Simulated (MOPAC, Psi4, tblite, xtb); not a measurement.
Dimer CH4 ··· C2H6 (SMILES C and CC) at R = 4.50 Å between the centres of mass, closest contact 2.32 Å (a random orientation, not optimised). Geometry in Å and degrees:

```
C
H 1 1.0918
H 1 1.0918 2 107.56
H 1 1.0918 2 107.56 3 -115.61
C 1 1.5263 2 111.32 4 -122.20
H 5 1.0918 1 111.32 2 -180.00
H 5 1.0918 6 107.56 1 122.20
H 5 1.0918 6 107.56 7 115.60
H 3 2.3243 1 162.45 2 66.48
C 9 1.0891 3 121.46 1 -157.21
H 10 1.0891 9 109.47 3 -102.93
H 10 1.0891 11 109.47 9 120.00
H 10 1.0891 11 109.47 12 120.00
```

Levels of theory: GFN2-xTB (tblite); SAPT0/jun-cc-pVDZ, frozen core (Psi4); PBE0/def2-TZVP, counterpoise-corrected (Psi4); PBE0-D3(BJ)/def2-TZVP, counterpoise-corrected (Psi4); PBE/def2-TZVP, counterpoise-corrected (Psi4); PBE-D3(BJ)/def2-TZVP, counterpoise-corrected (Psi4); HF/aug-cc-pVDZ, counterpoise-corrected (Psi4); MP2/aug-cc-pVDZ = DF-MP2/aug-cc-pVDZ, frozen core, counterpoise-corrected (Psi4 1.11); SCS-MP2/aug-cc-pVDZ = DF-SCS-MP2/aug-cc-pVDZ, frozen core, counterpoise-corrected (Psi4); AM1, restricted, heats of formation (MOPAC); PM6, restricted, heats of formation (MOPAC); GFN1-xTB (xtb).

**Question.** What interaction energy does each level give?

**Answer.** 
```
method                 E_int / kcal/mol
---------------------  ----------------
PBE-D3(BJ)/def2-TZVP              -0.50
PBE0-D3(BJ)/def2-TZVP             -0.41
GFN1-xTB                          -0.32
GFN2-xTB                          -0.24
AM1                               -0.23
PM6                               -0.13
MP2/aug-cc-pVDZ                   -0.12
PBE/def2-TZVP                      0.01
SAPT0/jun-cc-pVDZ                  0.02
SCS-MP2/aug-cc-pVDZ                0.06
PBE0/def2-TZVP                     0.09
HF/aug-cc-pVDZ                     0.67
```
